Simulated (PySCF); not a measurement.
Donors bound to In(Cl)3. Gas-phase values, no solvent. One relaxed conformer stands for each flexible species; it need not be the lowest. Strings in code marks are SMILES.

The HOMO from two functionals at the same geometries (B3LYP-D3(BJ)/def2-SVP), both in PySCF: PBE-D3(BJ)/def2-TZVP and B3LYP-D3(BJ)/def2-TZVP. B3LYP has the VWN-RPA correlation part, as in Gaussian. 

```csv
species,PBE-D3(BJ)/def2-TZVP (eV),B3LYP-D3(BJ)/def2-TZVP (eV)
adduct with NH3 ([In(Cl)3(NH3)]),-7.28,-8.41
adduct with O(CH3)2 ([In(Cl)3(O(CH3)2)]),-7.38,-8.51
free base O(CH3)2 (`COC`),-5.84,-7.21
adduct with CH3CN,-7.03,-8.16
free base CH3CN (`CC#N`),-8.07,-9.19
free base CH3OH (`CO`),-6.17,-7.65
```

Over these rows, drawn at random from the members with no instability flagged (it was tested for open shells, ions and some series alone), PBE minus B3LYP-D3(BJ): mean +1.23 eV, from +1.12 eV to +1.48 eV.
